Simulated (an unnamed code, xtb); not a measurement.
Species: C2H4N, charge -1, multiplicity 1. It need not be the lowest isomer of its formula. Whether it binds its extra electron was not tested at this geometry. SMILES: [CH-]1CN1
Structure (B3LYP-D3(BJ)/def2-TZVP (unnamed code) minimum search):
```
C
H 1 1.0952
H 1 1.0990 2 111.06
N 1 1.4764 2 115.18 3 134.32
H 4 1.0256 1 105.71 2 -142.61
C 1 1.5045 2 120.06 3 -153.26
H 6 1.1126 1 106.11 2 154.57
```
Charge -1, spin multiplicity 1.

Harmonic wavenumbers from GFN2-xTB (xtb, at its own minimum), cm⁻¹: 766, 813, 903, 990, 1032, 1074, 1155, 1257, 1265, 1296, 1497, 2239, 2624, 2827, 3039.

Q: Give the harmonic wavenumbers at B3LYP-D3(BJ)/def2-TZVP (unnamed code, finite differences of forces, unscaled).

A: 592, 762, 833, 902, 1040, 1082, 1123, 1138, 1245, 1308, 1495, 2760, 2933, 2979, 3266 cm⁻¹. Zero-point energy 33.5 kcal/mol.

Q: From these and the geometry, give the ideal-gas thermochemistry at 298.15 K and 1 atm (rigid rotor, harmonic oscillator).

A: Point group C1, rotational symmetry number 1. Rotational constants 23.27, 23.09, 13.8 GHz. S(trans) 37.14, S(rot) 21.30, S(vib) 1.36, S(elec, spin only) 0.00, S 59.8 cal/(mol K). H(298) - H(0) 2.69 kcal/mol; G - E(el) 18.4 kcal/mol.
